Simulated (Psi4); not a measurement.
**C2H5Mg (SMILES C[CH2][Mg]): UPBE/def2-SVPD**

What is the vertical ionisation energy of C2H5Mg at UPBE/def2-SVPD? 

The calculation is run with Psi4 1.11.

1 further run of the same task is left out (set aside as unsound or not needed).

**1. The structure to begin with**

C2H5Mg has 8 atoms, charge 0, and is taken as a doublet. SMILES: `C[CH2][Mg]`. The coordinates come from a PBE0-D4/def2-TZVP relaxation.

Bond lengths: C1–C2 1.523 Å, C2–Mg3 2.144 Å, C1–H4 1.098 Å, C1–H5 1.094 Å, C1–H6 1.094 Å, C2–H7 1.097 Å, C2–H8 1.096 Å. Some angles: C1–C2–Mg3 115.2°, C1–C2–H7 111.1°, C1–C2–H8 111.1°, Mg3–C2–H7 106.2°, Mg3–C2–H8 106.2°, C2–C1–H4 112.4°, C2–C1–H5 112.1°, C2–C1–H6 112.1°, H7–C2–H8 106.5°, H4–C1–H5 106.6°.

**2. A single-point energy at UPBE/def2-SVPD**

run_ase.py

```python
import numpy as np
from ase.calculators.psi4 import Psi4
from ase import Atoms

a = Atoms(['C', 'C', 'Mg', 'H', 'H', 'H', 'H', 'H'], positions=[
    [-0.504000, 0.584100, -0.268400],
    [0.312100, -0.638400, 0.131900],
    [2.136000, -0.216800, 1.176100],
    [-1.426400, 0.315800, -0.799200],
    [0.054600, 1.252400, -0.931000],
    [-0.804700, 1.179700, 0.599100],
    [0.592000, -1.230700, -0.747400],
    [-0.267500, -1.303400, 0.783000],
])
calc = Psi4(atoms=a, method='pbe', basis='def2-SVPD', memory='1600MB', num_threads=1, charge=0, multiplicity=2, label='calc', reference='uks')
calc.psi4.set_options({'puream': True, 'e_convergence': 1e-09, 'd_convergence': 1e-08, 'scf_type': 'pk', 'dft_radial_points': 99, 'dft_spherical_points': 590, 'maxiter': 200})
a.calc = calc

print(f'energy: {a.get_potential_energy():.6f} eV')
```

Started as:

```sh
$ python run_ase.py
```

calc.dat:

```text
[...]
  Running in c1 symmetry.
[...]
  Nuclear repulsion =   76.807664808408987
[...]
  Multiplicity = 2
[...]
  Nalpha       = 15
  Nbeta        = 14
[...]
    Number of basis functions: 101
[...]
   @UKS iter   1:  -278.27107935857077    7.02877e-02   1.01032e-02 DIIS/ADIIS
[...]
   @UKS iter  13:  -278.88806688234308   -1.59730e-11   5.18417e-09 DIIS
[...]
   @S^2 Observed:                7.527881689E-01
[...]
    Orbital Energies [Eh]
    ---------------------
    Alpha Occupied:
       1A    -46.231862     2A     -9.881961     3A     -9.868092
       4A     -2.936506     5A     -1.732141     6A     -1.732008
       7A     -1.726684     8A     -0.657704     9A     -0.523492
      10A     -0.377514    11A     -0.357435    12A     -0.316811
      13A     -0.289617    14A     -0.216408    15A     -0.139155
    Alpha Virtual:
      16A     -0.054536    17A     -0.052915    18A     -0.008558
      19A      0.026673    20A      0.034758    21A      0.035852
      22A      0.045273    23A      0.074699    24A      0.092675
      25A      0.093797    26A      0.099537    27A      0.102225
[...]
  @UKS Final Energy:  -278.88806688234308
   => Energetics <=
    Nuclear Repulsion Energy =             76.8076648084089868
    One-Electron Energy =                -537.0237142398195829
    Two-Electron Energy =                 210.2151288066458505
    DFT Exchange-Correlation Energy =     -28.8871462575783191
    Empirical Dispersion Energy =           0.0000000000000000
    VV10 Nonlocal Energy =                  0.0000000000000000
    Total Energy =                       -278.8880668823430824
[...]
 Multipole Moments:
 ------------------------------------------------------------------------------------
     Multipole            Electronic (a.u.)      Nuclear  (a.u.)        Total (a.u.)
 ------------------------------------------------------------------------------------
 L = 1.  Multiply by 2.5417464519 to convert [e a0] to [Debye]
 Dipole X            :          5.9943903           -5.8789063            0.1154840
 Dipole Y            :         -0.7119212            0.6971001           -0.0148211
 Dipole Z            :          3.3325835           -3.2684282            0.0641554
 Magnitude           :                                                    0.1329366
[...]
```

The script printed:

```text
energy: -7588.930846 eV
```

It took 29 s on 1 thread of Intel Xeon 6975P-C (Granite Rapids), shared host; peak memory 0.76 GiB.

**3. The singlet cation**

calc.py

```python
import psi4

psi4.set_memory(1600000000)
psi4.set_num_threads(1)
psi4.core.set_output_file('run.log', False)

geom = psi4.geometry("""
1 1
C     -0.504000     0.584100    -0.268400
C      0.312100    -0.638400     0.131900
Mg     2.136000    -0.216800     1.176100
H     -1.426400     0.315800    -0.799200
H      0.054600     1.252400    -0.931000
H     -0.804700     1.179700     0.599100
H      0.592000    -1.230700    -0.747400
H     -0.267500    -1.303400     0.783000
symmetry c1
no_reorient
no_com
""")

psi4.set_options({
    'puream': True,
    'e_convergence': 1e-09,
    'd_convergence': 1e-08,
    'scf_type': 'pk',
    'dft_radial_points': 99,
    'dft_spherical_points': 590,
})

energy_value, wavefunction = psi4.energy("pbe/def2-SVPD", return_wfn=True)
psi4.oeprop(wavefunction, "WIBERG_LOWDIN_INDICES", "QUADRUPOLE", "DIPOLE", title="PBE")
print('E =', round(energy_value, 9))
```

Started as:

```sh
$ python calc.py
```

run.log:

```text
[...]
  Running in c1 symmetry.
[...]
  Nuclear repulsion =   76.807664808408987
[...]
  Multiplicity = 1
[...]
  Nalpha       = 14
  Nbeta        = 14
[...]
    Number of basis functions: 101
[...]
   @RKS iter   1:  -278.04818114919721    2.93186e-01   9.74973e-03 ADIIS/DIIS
[...]
   @RKS iter  13:  -278.65129352986150   -5.00222e-12   1.93255e-09 DIIS
[...]
    Orbital Energies [Eh]
    ---------------------
    Doubly Occupied:
       1A    -46.515032     2A    -10.088280     3A    -10.050844
       4A     -3.212209     5A     -2.006531     6A     -2.006389
       7A     -2.003341     8A     -0.841478     9A     -0.706320
      10A     -0.559386    11A     -0.533140    12A     -0.500099
      13A     -0.466398    14A     -0.417634
[...]
  @RKS Final Energy:  -278.65129352986150
   => Energetics <=
    Nuclear Repulsion Energy =             76.8076648084089868
    One-Electron Energy =                -530.6889651006675876
    Two-Electron Energy =                 203.8815353064736655
    DFT Exchange-Correlation Energy =     -28.6515285440765481
    Empirical Dispersion Energy =           0.0000000000000000
    VV10 Nonlocal Energy =                  0.0000000000000000
    Total Energy =                       -278.6512935298615048
[...]
 Multipole Moments:
 ------------------------------------------------------------------------------------
     Multipole            Electronic (a.u.)      Nuclear  (a.u.)        Total (a.u.)
 ------------------------------------------------------------------------------------
 L = 1.  Multiply by 2.5417464519 to convert [e a0] to [Debye]
 Dipole X            :        -39.0260560           42.7618566            3.7358006
 Dipole Y            :          4.8999650           -5.1279608           -0.2279958
 Dipole Z            :        -20.9899873           23.0522021            2.0622148
 Magnitude           :                                                    4.2732796
 L = 2.  Multiply by 1.3450342976 to convert [e a0^2] to [Debye ang]
 Quadrupole XX       :       -209.8390914          214.1412127            4.3021213
 Quadrupole XY       :         35.3896121          -36.5323482           -1.1427361
[...]
```

Standard output:

```text
E = -278.65129353
```

Run time: 19 s. Hardware: 1 thread of Intel Xeon 6975P-C (Granite Rapids), shared host; peak memory 0.74 GiB.

**4. Results**

At UPBE/def2-SVPD:

```
                                          quantity          value
                      doublet C2H5Mg: total energy  -278.88807 Eh
                     doublet C2H5Mg: dipole moment         0.34 D
doublet C2H5Mg: HOMO energy (highest over α and β)       -3.79 eV
 doublet C2H5Mg: LUMO energy (lowest over α and β)       -2.69 eV
                              doublet C2H5Mg: ⟨S²⟩          0.753
                      singlet cation: total energy  -278.65129 Eh
                       singlet cation: HOMO energy      -11.36 eV
                       singlet cation: LUMO energy       -9.01 eV
                     singlet cation: HOMO–LUMO gap        2.36 eV
vertical ionisation energy (to the singlet cation)       6.443 eV
```

Removing an electron at fixed nuclei costs 6.44 eV (149 kcal/mol). Only the singlet of the ionised species was computed; a triplet could lie lower.
